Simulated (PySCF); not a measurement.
Choosing a molecule for a target property.

Species are written as SMILES; each is one conformer at its optimised geometry, gas phase, non-relativistic unless stated; the electronic structure was computed with PySCF and density fitting.

Dipoles, sizes and rotational constants follow the conformer. The torsions of the flexible species, by atom-mapped SMILES:
- `[BH2:1]/[CH:2]=[CH:3]/[O:4][SiH3:5]`: C2–C3–O4–Si5 180°

(1) Wanted: HOMO–LUMO gap below 6 eV (B3LYP/def2-SVPD) and smallest rotational constant above 20 GHz (PBE0-D3(BJ)/def2-SVP), at PBE0-D3(BJ)/def2-SVP geometries. Which candidate meets both?
A. `[CH]F` [singlet]
B. `F[C@@H]1C=C1Cl`
C. `FC1=C(Cl)C1`
D. `B/C=C/O[SiH3]`

(2) Wanted: lowest triplet excitation (Tamm–Dancoff) between 2 eV and 4 eV (TDA B3LYP/def2-SVPD) and lowest singlet excitation below 6 eV (TDDFT B3LYP/def2-SVPD), at PBE0-D3(BJ)/def2-SVP geometries. Which candidate meets both?
A. `B/C=C/O[SiH3]`
B. `F[C@@H]1C=C1Cl`
C. `[CH]F` [singlet]
D. `FC1=C(Cl)C1`

(3) Wanted: electronic spatial extent ⟨r²⟩ about the centre of nuclear charge between 300 bohr² and 550 bohr² (B3LYP/def2-SVPD) and dipole moment above 1.8 D (B3LYP/def2-SVPD), at PBE0-D3(BJ)/def2-SVP geometries. Which candidate meets both?
A. `[CH]F` [singlet]
B. `B/C=C/O[SiH3]`
C. `F[C@@H]1C=C1Cl`
D. `FC1=C(Cl)C1`

## Answers

(1) A. Computed values:
| species | HOMO–LUMO gap | smallest rotational constant |
| --- | --- | --- |
| [CH]F [singlet] | 3.91 eV | 34.687 GHz |
| B/C=C/O[SiH3] | 5.51 eV | 1.467 GHz |
| FC1=C(Cl)C1 | 6.92 eV | 1.890 GHz |
| F[C@@H]1C=C1Cl | 7.14 eV | 2.040 GHz |

(2) A. Computed values:
```csv
species,lowest triplet excitation (Tamm–Dancoff),lowest singlet excitation
[CH]F [singlet],0.67 eV,2.22 eV
B/C=C/O[SiH3],3.47 eV,5.36 eV
FC1=C(Cl)C1,4.41 eV,5.82 eV
F[C@@H]1C=C1Cl,4.60 eV,6.13 eV
```

(3) C. Computed values:
| species | electronic spatial extent ⟨r²⟩ about the centre of nuclear charge | dipole moment |
| --- | --- | --- |
| [CH]F [singlet] | 56 bohr² | 1.52 D |
| F[C@@H]1C=C1Cl | 539 bohr² | 2.03 D |
| FC1=C(Cl)C1 | 564 bohr² | 0.83 D |
| B/C=C/O[SiH3] | 806 bohr² | 3.14 D |

Wall time of the runs with 3 to 12 atoms in the input: PBE0-D3(BJ)/def2-SVP geometry optimisation (4 runs), 5.2 to 54 s each; TDDFT B3LYP/def2-SVPD (4 runs), 4.4 to 78 s each. They ran on one thread of Arm Neoverse N1 (where recorded). The times give a sense of scale, and aren't a controlled comparison. Some hosts were shared with other jobs.
